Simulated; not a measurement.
Geometry (Å), basis cc-pwCVTZ:
```xyz
3

C      0.69120    -0.01857    -0.29104
N     -0.41967     0.06231     0.28767
H     -1.20952    -0.32475    -0.26747
```

Output of a run of the program:

```
WARN dft: RAYON_NUM_THREADS=1 ignored (pool sized by the plan → 1); use --threads N
Functional definition: HF
integrals: 0.17 GiB planned
594 factors; integrals over basis functions are off by at most 1.0e-3 eV
mean field: 0.18 GiB planned
mean field evaluation 1: about -2521.9349 eV, gradient 1.6e1 eV
mean field evaluation 2: about -2521.9384 eV, gradient 1.6e1 eV
mean field evaluation 4: about -2523.3991 eV, gradient 3.7e0 eV
mean field evaluation 8: about -2523.7890 eV, gradient 1.2e0 eV
mean field evaluation 16: about -2524.0567 eV, gradient 8.0e-5 eV
mean field evaluation 32: about -2524.0567 eV, gradient 7.1e-2 eV
mean field evaluation 64: about -2524.0092 eV, gradient 9.5e-1 eV
mean field evaluation 96: about -2522.9059 eV, gradient 5.6e-1 eV
mean field evaluation 128: about -2523.0276 eV, gradient 2.4e0 eV
mean field evaluation 160: about -2512.5776 eV, gradient 1.1e1 eV
mean field evaluation 192: about -2517.2256 eV, gradient 2.3e1 eV
mean field evaluation 224: about -2520.0958 eV, gradient 1.9e1 eV
mean field evaluation 256: about -2523.2768 eV, gradient 2.4e0 eV
mean field evaluation 288: about -2523.2055 eV, gradient 8.4e-1 eV
mean field evaluation 320: about -2522.3491 eV, gradient 9.0e-1 eV
mean field evaluation 352: about -2522.0531 eV, gradient 2.2e-1 eV
mean field evaluation 384: about -2518.3594 eV, gradient 1.1e0 eV
mean field evaluation 416: about -2522.3726 eV, gradient 3.1e-2 eV
mean field evaluation 448: about -2522.3726 eV, gradient 1.8e-2 eV
mean field evaluation 480: about -2522.0718 eV, gradient 9.0e-2 eV
mean field evaluation 512: about -2520.7994 eV, gradient 8.9e-1 eV
mean field evaluation 544: about -2520.6343 eV, gradient 4.6e0 eV
mean field evaluation 576: about -2520.5856 eV, gradient 5.4e0 eV
mean field evaluation 608: about -2522.0744 eV, gradient 1.1e-2 eV
mean field evaluation 640: about -2522.9034 eV, gradient 2.3e-6 eV
mean field -2524.05673745 eV, -92.7573742340 hartree, gradient 1.7e-6 eV, S^2 2.305484; 12 other end points of the search recorded, 0 dependent functions left out
determinant -2524.05673745 eV, -92.7573742340 hartree, with singles and doubles -2532.55698198 eV, -93.0697524589 hartree
determinant -2522.90336065 eV, -92.7149884186 hartree, with singles and doubles -2531.19104389 eV, -93.0195551601 hartree
determinant -2522.37267322 eV, -92.6954860152 hartree, with singles and doubles -2530.52663896 eV, -92.9951387293 hartree
determinant -2522.07440691 eV, -92.6845249303 hartree, with singles and doubles -2530.89852066 eV, -93.0088051295 hartree
2 core orbitals not correlated
reference -2524.05673745 eV, -92.7573742340 hartree; 6, 4 occupied and 92, 94 virtual orbitals, 594 factors
second order -7.61045347 eV of doubles, -0.00000000 eV of singles
coupled cluster: 0.47 GiB planned
cycle   1  -8.41963630 eV  change   -7.8e-1 eV  update   2.5e-2
cycle   2  -8.46086970 eV  change   -4.1e-2 eV  update   1.0e-2
cycle   3  -8.47186387 eV  change   -1.1e-2 eV  update   6.7e-3
cycle   4  -8.49087556 eV  change   -1.9e-2 eV  update   4.9e-3
cycle   5  -8.50499559 eV  change   -1.4e-2 eV  update   2.9e-3
cycle   6  -8.50848665 eV  change   -3.5e-3 eV  update   1.5e-3
cycle   7  -8.50752149 eV  change    9.7e-4 eV  update   7.7e-4
cycle   8  -8.50741213 eV  change    1.1e-4 eV  update   4.4e-4
cycle   9  -8.50653371 eV  change    8.8e-4 eV  update   1.8e-4
cycle  10  -8.50648964 eV  change    4.4e-5 eV  update   7.1e-5
cycle  11  -8.50644524 eV  change    4.4e-5 eV  update   3.4e-5
cycle  12  -8.50644270 eV  change    2.5e-6 eV  update   2.0e-5
cycle  13  -8.50644061 eV  change    2.1e-6 eV  update   9.0e-6
cycle  14  -8.50643362 eV  change    7.0e-6 eV  update   3.1e-6
coupled cluster: 0.47 GiB planned
perturbative correction -0.43582905 eV, -0.0160164223 hartree
Total energy: -2532.99900012 eV, -93.0859963260 hartree
```

Task: Write an input that produces this run.

Result: This is not unique; one that fits is 
```yaml
crystal:
  periodic: [false, false, false]
  atoms:
    - {symbol: C, position_ang: [0.69119723, -0.01856736, -0.29104200]}
    - {symbol: N, position_ang: [-0.41966590, 0.06230728, 0.28767439]}
    - {symbol: H, position_ang: [-1.20952209, -0.32474676, -0.26746878]}
basis:
  gaussian:
    orbitals: cc-pwCVTZ.json
magnetization: {spin_polarized: true, initial_magnetization: 2}
correlation: {method: ccsd_t, electrons: outside_noble_gas}
``` A basis named .json is the Basis Set Exchange file of that set.

The determinant is spin-contaminated: <S^2> is 2.31 against 2.00 for a pure state.

Keys are those of the program.
